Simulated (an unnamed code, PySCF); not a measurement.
This PySCF input computes a SVWN5/def2-TZVPD energy:

```python
from pyscf import gto, scf, dft

mol = gto.M(
    atom='''
    O    -1.58087049    0.06927437    0.19064789
    C    -0.63884525   -0.04486036   -0.50883688
    S     1.03000221   -0.01781455    0.09548989
    ''',
    basis='def2-tzvpd',
    charge=0,
    spin=2,
    verbose=4,
)

mf = dft.UKS(mol, xc='svwn').density_fit(auxbasis='def2-universal-jkfit')
mf.grids.level = 3
mf.conv_tol = 1e-9
mf.max_cycle = 100
mf.max_memory = 1500
mf.kernel()
if not mf.converged:
    mf = mf.newton()
    mf.kernel(mf.make_rdm1())
for _ in range(2):
    mo, _, stable, _ = mf.stability(return_status=True)
    if stable:
        break
    mf.kernel(mf.make_rdm1(mo, mf.mo_occ))
mf.analyze()
```

Q: Write the same calculation for the unnamed code and say what it gives.

A: 
Unnamed-code input:
```yaml
crystal:
  periodic: [false, false, false]
  atoms:
    - {symbol: O, position_ang: [-1.58087049, 0.06927437, 0.19064789]}
    - {symbol: C, position_ang: [-0.63884525, -0.04486036, -0.50883688]}
    - {symbol: S, position_ang: [1.03000221, -0.01781455, 0.09548989]}
basis:
  gaussian:
    orbitals: def2-TZVPD
hamiltonian:
  xc: {name: SVWN5}
magnetization: {spin_polarized: true, initial_magnetization: 2}
output: {forces: true}
```
It gives -509.24041 Eh, and PySCF -509.24043 Eh, a difference of 0.03 mEh, from the treatment of integrals and grids.
